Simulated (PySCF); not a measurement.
# BH4O− (SMILES [BH3-]O): CCSDT/STO-6G

Aim: the energy change on altering one bond length of BH4O− at CCSDT/STO-6G, from 2 runs. 

The results are computed with PySCF 2.14.0.

7 further runs of the same task are left out: 7 set aside as unsound or not needed.

### Step 1. The molecule

BH4O−: 6 atoms, total charge -1, spin state singlet. SMILES: `[BH3-]O`. The coordinates come from a GFN2-xTB relaxation.

Bond lengths: B1–O2 1.506 Å, B1–H3 1.247 Å, B1–H4 1.218 Å, B1–H5 1.247 Å, O2–H6 0.957 Å. Angles: B1–O2–H6 105.4°, O2–B1–H3 110.8°, O2–B1–H4 108.0°, O2–B1–H5 110.8°, H3–B1–H4 109.7°, H3–B1–H5 107.7°, H4–B1–H5 109.8°.

### Step 2. A single-point energy at CCSDT/STO-6G

job.py reads:

```python
# [BH3-]O
from pyscf import gto, scf, cc

mol = gto.M(
    atom='''
B     -0.141106    -0.328208    -0.597947
O     -0.025606     1.920321     1.141357
H      2.008288    -1.229286    -0.944372
H     -1.024798     0.368818    -2.606443
H     -1.490994    -2.026750     0.319420
H      0.674198     1.295086     2.688003
''',
    spin=0,
    unit='bohr',
    max_memory=1860,
    charge=-1,
    verbose=3,
    basis='sto-6g',
)

mf = scf.RHF(mol)
mf.conv_tol = 1e-10
mf.kernel()
if not mf.converged:
    mf = mf.newton().run(mf.mo_coeff, mf.mo_occ)

mycc = cc.CCSDT(mf, frozen=2)
mycc.kernel()
e_final = mycc.e_tot
print('E(%s) = %.9f' % ('CCSDT', e_final))
```

Run with:

```
OMP_NUM_THREADS=1 python job.py
```

Output:

```text
converged SCF energy = -101.390066196836
_make_eris_incore_RCCSDT

WARN: A large `blksize` is being used, which may cause large memory consumption
      for storing contraction intermediates. If memory is sufficient, consider using
      `pyscf.cc.rccsdt_highm.RCCSDT` instead.

RCCSDT converged
E(RCCSDT) = -101.4946756550984   E_corr = -0.1046094582624081
E_corr(same-spin) = -0.00578146810724863
E_corr(oppo-spin) = -0.0988279901551595
E(CCSDT) = -101.494675655
```

Wall time 1.1 s (1 thread of Arm Neoverse V1, shared host); peak memory 0.1 GiB.

### Step 3. The distorted shape at the same level

run.py reads:

```python
from pyscf import gto, scf, cc

mol = gto.Mole()
mol.atom = '''
B   -0.643376   0.064735  -0.224760
O   -0.582256   1.254605   0.695640
H    1.062740  -0.650510  -0.499740
H   -1.111006   0.433585  -1.287610
H   -1.357706  -0.834095   0.260690
H   -0.211936   0.923745   1.514090
'''
mol.verbose = 3
mol.basis = 'sto-6g'
mol.charge = -1
mol.max_memory = 1860
mol.build()

calc0 = scf.RHF(mol)
calc0.conv_tol = 1e-10
calc0.kernel()
if not calc0.converged:
    calc0 = calc0.newton().run(calc0.mo_coeff, calc0.mo_occ)

mycc = cc.CCSDT(calc0, frozen=2)
mycc.kernel()
energy = mycc.e_tot
print('E = %.10f Eh' % energy)
```

Run with:

```
OMP_NUM_THREADS=1 python run.py
```

Output:

```text
converged SCF energy = -101.281956702759
_make_eris_incore_RCCSDT

WARN: A large `blksize` is being used, which may cause large memory consumption
      for storing contraction intermediates. If memory is sufficient, consider using
      `pyscf.cc.rccsdt_highm.RCCSDT` instead.

RCCSDT converged
E(RCCSDT) = -101.4105748846245   E_corr = -0.1286181818651696
E_corr(same-spin) = -0.00762785249320918
E_corr(oppo-spin) = -0.12099032937196
E = -101.4105748846 Eh
```

Run time: 1.1 s. Hardware: 1 thread of Arm Neoverse V1, shared host; peak memory 0.1 GiB.

### Step 4. Outcome

At CCSDT/STO-6G, 2 core orbitals frozen:

| quantity | value |
| --- | --- |
| first shape: total energy | -101.49468 Eh |
| first shape: HOMO energy (Hartree–Fock orbitals) | -0.55 eV |
| first shape: LUMO energy (Hartree–Fock orbitals) | 24.64 eV |
| first shape: HOMO–LUMO gap (to an unbound level, set by the basis) | 25.19 eV |
| first shape: correlation energy (2 core orbitals frozen) | -104.6 mEh |
| first shape: T1 diagnostic | 0.006 |
| distorted shape: total energy | -101.41057 Eh |
| distorted shape: HOMO energy (Hartree–Fock orbitals) | 0.66 eV |
| distorted shape: LUMO energy (Hartree–Fock orbitals) | 18.17 eV |
| distorted shape: HOMO–LUMO gap (to an unbound level, set by the basis) | 17.50 eV |
| distorted shape: correlation energy (2 core orbitals frozen) | -128.6 mEh |
| distorted shape: T1 diagnostic | 0.014 |
| energy change with the B1–H3 bond stretched from 1.247 to 1.870 Å | 2.288 eV |

What this shows: With the B1–H3 bond stretched from 1.247 to 1.870 Å the energy rises by 2.29 eV (221 kJ/mol). The first shape isn't relaxed at this level, so the change isn't measured from a minimum. The minimal basis adds a large error of its own. Mulliken charges (first shape) of the mean-field density run from -0.46 on O2 to +0.08 on H6; they depend strongly on the basis. Mulliken charges (distorted shape) of the mean-field density run from -0.45 on O2 to +0.15 on B1; they depend strongly on the basis. The HOMO (distorted shape) lies at positive energy, 0.66 eV: the electron is unbound at this level or held by a compact basis; values depend on the basis.
